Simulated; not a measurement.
`C/C=C/C(F)F`, relaxed with RKS PBE-D4/def2-SVP in the Gaussian-basis code of the program from a rough embedded geometry. The force threshold is 0.03 eV/Å; the program also tests the step.

Charge 0, multiplicity 1.

Start:

```xyz
12

C     1.626    0.119    1.077
C     0.224    0.171    0.640
C    -0.139   -0.191   -0.574
C    -1.632   -0.257   -1.097
F    -1.662    0.531   -2.209
F    -2.452    0.328   -0.192
H     1.719   -0.494    1.977
H     1.890    1.171    1.415
H     2.307   -0.145    0.309
H    -0.538    0.516    1.335
H     0.580   -0.518   -1.330
H    -1.921   -1.230   -1.351
```

| step | energy (eV) | largest force (eV/Å) | largest move (Å) |
| --- | --- | --- | --- |
| 1 | -9660.7686 | 4.882 | 0.000 |
| 2 | -9661.0916 | 1.250 | 0.115 |
| 3 | -9661.1449 | 0.298 | 0.105 |
| 4 | -9661.1517 | 0.152 | 0.033 |
| 5 | -9661.1530 | 0.083 | 0.008 |
| 6 | -9661.1531 | 0.049 | 0.011 |
| 7 | -9661.1532 | 0.005 | 0.004 |

End:

```xyz
12

C     1.626    0.171    1.113
C     0.217    0.157    0.609
C    -0.164   -0.216   -0.625
C    -1.588   -0.212   -1.094
F    -1.702    0.549   -2.235
F    -2.429    0.313   -0.151
H     1.736   -0.481    2.006
H     1.918    1.192    1.442
H     2.349   -0.166    0.344
H    -0.571    0.482    1.312
H     0.570   -0.556   -1.376
H    -1.961   -1.235   -1.346
```

Hardware: 4 threads of an Arm Neoverse V1 on a shared host. Wall time 9 s, peak host memory 0.15 GiB.
